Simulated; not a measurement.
System: C3H7, charge 0, doublet. C3H7 (SMILES C[CH]C, doublet).
B3LYP-D3(BJ)/def2-TZVP minimum from the program:
```xyz
10

C      0.0078     0.5370    -0.0037
C      0.0099    -0.1884     1.2924
C      0.0104    -0.2064    -1.2896
H     -0.1967     1.6000    -0.0111
H      0.1792     0.4802     2.1373
H      0.1802     0.4505    -2.1437
H     -0.9463    -0.7046     1.4747
H      0.7800    -0.9680     1.3143
H      0.7806    -0.9861    -1.3004
H     -0.9456    -0.7250    -1.4652
```
Charge 0, spin multiplicity 2.

Atomisation energy term by term, kcal/mol (programs: the program). Open shells are spin-unrestricted; no spin-orbit coupling. Correlated methods leave the cores frozen. Rows without X2C or -DK are non-relativistic. CBS(X,Y): correlation extrapolated as X^-3, Hartree-Fock from the larger set. A bracket is a step between two methods taken in the basis named. '+ core + X2C': CCSD(T) terms for core correlation (cc-pwCVTZ) and scalar relativity (cc-pVTZ-DK). For partners of very few electrons the exact lower level stands in for a higher one.

| term | basis | kcal/mol |
|---|---|---|
| Hartree-Fock | cc-pVQZ | 694.83 |
| CCSD correlation | CBS(cc-pVTZ,cc-pVQZ) | 194.84 |
| (T) | CBS(cc-pVTZ,cc-pVQZ) | 9.49 |
| CCSDT(Q) - CCSD(T) | cc-pVDZ | 0.36 |
| core correlation | cc-pwCVTZ | 3.36 |
| scalar relativity | X2C, cc-pVTZ-DK | -0.56 |
| minus zero-point energy | B3LYP-D3(BJ)/def2-TZVP, harmonic | -54.99 |
| sum: D0 |  | 847.3 |
